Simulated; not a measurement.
Input file:

```yaml
crystal:
  periodic: [false, false, false]
  atoms:
    - {symbol: Si, position_ang: [0.000000, 0.000000, 0.000000]}
    - {symbol: H, position_ang: [-0.010015, 0.942958, 0.936414]}
    - {symbol: H, position_ang: [-0.014336, -0.936462, 0.942854]}
    - {symbol: H, position_ang: [0.014336, 0.936462, -0.942854]}
    - {symbol: H, position_ang: [0.010015, -0.942958, -0.936414]}
basis:
  gaussian: {orbitals: STO-3G}
magnetization: {spin_polarized: false, initial_magnetization: 2}
correlation: {active_space: {window: {electrons: 8, orbitals: 8}, states: [{multiplicity: 3, weights: [1, 1, 1]}], fixed_orbitals: true}}
```

```sh
$ dft run in.yaml --threads 1 --pin off --events-out ev --progress --plain --max-ram 2393MiB
```

Question: Roughly how long does this take on 1 thread of Arm Neoverse V1, shared host, and how much host memory?

Answer: 0.21 s wall and 0.15 GiB.

```
204 factors; integrals over basis functions are off by at most 2.8e-8 eV
mean field evaluation 1: about -7826.0076 eV, gradient 4.5e0 eV
mean field evaluation 2: about -7826.0245 eV, gradient 4.5e0 eV
mean field evaluation 4: about -7826.1055 eV, gradient 2.4e-2 eV
mean field evaluation 8: about -7826.1055 eV, gradient 9.4e-7 eV
mean field -7826.10545179 eV, -287.6040706286 hartree, gradient 9.4e-7 eV, S^2 2.000000; 0 other end points of the search recorded, 0 dependent functions left out
reference -7826.10545179 eV, -287.6040706286 hartree; 10, 8 occupied and 3, 5 virtual orbitals, 204 factors
state -7827.81603111 eV, -287.6669332589 hartree
state -7821.29086654 eV, -287.4271378840 hartree
state -7821.29086375 eV, -287.4271377815 hartree
Total energy: -7823.46592047 eV, -287.5070696415 hartree
```
